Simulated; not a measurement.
System: C₂H₆BO₂, net charge 0, doublet state. SMILES: [CH2]CB(O)O
Structure (B3LYP-D3(BJ)/def2-TZVP minimum search):
```
B
O 1 1.3635
H 2 0.9645 1 112.57
O 1 1.3727 2 117.79 3 1.52
H 4 0.9609 1 114.19 2 -178.99
C 1 1.5910 2 118.82 3 -176.43
H 6 1.0932 1 108.54 2 -25.18
H 6 1.0949 7 108.08 1 119.64
C 6 1.4872 7 110.88 8 121.62
H 9 1.0809 6 120.37 7 38.73
H 9 1.0814 10 117.66 6 -169.61
```
Charge 0, spin multiplicity 2.

Wanted: enthalpy of formation at 298 K, in kcal/mol. Terms: non-relativistic; no spin-orbit coupling; valence correlation only; dispersion terms only where a functional's name holds one; LANL2DZ all-electron up to Ne; open shells spin-unrestricted. Basis-set limits of correlation are two-point, X^-3; Hartree-Fock from the larger set. Ab initio and DFT rows: single points at B3LYP-D3(BJ) geometries, with unscaled harmonic terms from B3LYP/6-31G* at its own minima, enthalpies of formation by atomisation with measured atoms.

```json
[
 {"species": "[CH2]CB(O)O", "coefficient": "+1", "E at B3LYP/LANL2DZ, Eh": "-255.14971", "E at wB97X-V/def2-TZVPD, Eh": "-255.20004", "H(298 K) - E, kcal/mol": "58.19"},
 {"species": "B atom", "coefficient": "-1", "E at B3LYP/LANL2DZ, Eh": "-24.65980", "E at wB97X-V/def2-TZVPD, Eh": "-24.65384", "H(298 K) - E, kcal/mol": "-"},
 {"species": "C atom", "coefficient": "-2", "E at B3LYP/LANL2DZ, Eh": "-37.85342", "E at wB97X-V/def2-TZVPD, Eh": "-37.84665", "H(298 K) - E, kcal/mol": "-"},
 {"species": "H atom", "coefficient": "-6", "E at B3LYP/LANL2DZ, Eh": "-0.49891", "E at wB97X-V/def2-TZVPD, Eh": "-0.50049", "H(298 K) - E, kcal/mol": "-"},
 {"species": "O atom", "coefficient": "-2", "E at B3LYP/LANL2DZ, Eh": "-75.08172", "E at wB97X-V/def2-TZVPD, Eh": "-75.06921", "H(298 K) - E, kcal/mol": "-"}
]
```

The atoms take no thermal term, since their enthalpies of formation at 0 K are used: the result is the sum of coefficient times E, plus the molecule's thermal term, plus number times (enthalpy of formation minus H(298) - H(0)) over the atoms. Measured values of the atoms (G2/97 table in ASE), kcal/mol:

```
atom  number  enthalpy of formation of the gas at 0 K  H(298) - H(0) of the element's standard state
----  ------  ---------------------------------------  ---------------------------------------------
B          1                                   136.20                                           0.29
C          2                                   169.98                                           0.25
H          6                                    51.63                                           1.01
O          2                                    58.99                                           1.04
```

Coupled cluster is a level with limits of its own, used here on species with T1 under 0.025 (0.045 for open shells) and stable references: CCSD(T)/CBS(cc-pVTZ,cc-pVQZ). Value to compare with, CCSD(T)/CBS(cc-pVTZ,cc-pVQZ): -121.5 kcal/mol. 1 Eh = 627.5095 kcal/mol.

### Question
Work the quantity out at each level, and compare with CCSD(T)/CBS(cc-pVTZ,cc-pVQZ).

### Answer

- B3LYP/LANL2DZ: the sum of coefficient times E is -1.62617 Eh, or -1020.44 kcal/mol; the thermal terms add 58.19; the atoms' measured terms add 894.99. Result: -67.3 kcal/mol. Its difference against CCSD(T)/CBS(cc-pVTZ,cc-pVQZ) is 54.2 kcal/mol.
- wB97X-V/def2-TZVPD: the sum of coefficient times E is -1.71154 Eh, or -1074.01 kcal/mol; the thermal terms add 58.19; the atoms' measured terms add 894.99. Result: -120.8 kcal/mol. Its difference against CCSD(T)/CBS(cc-pVTZ,cc-pVQZ) is 0.7 kcal/mol.
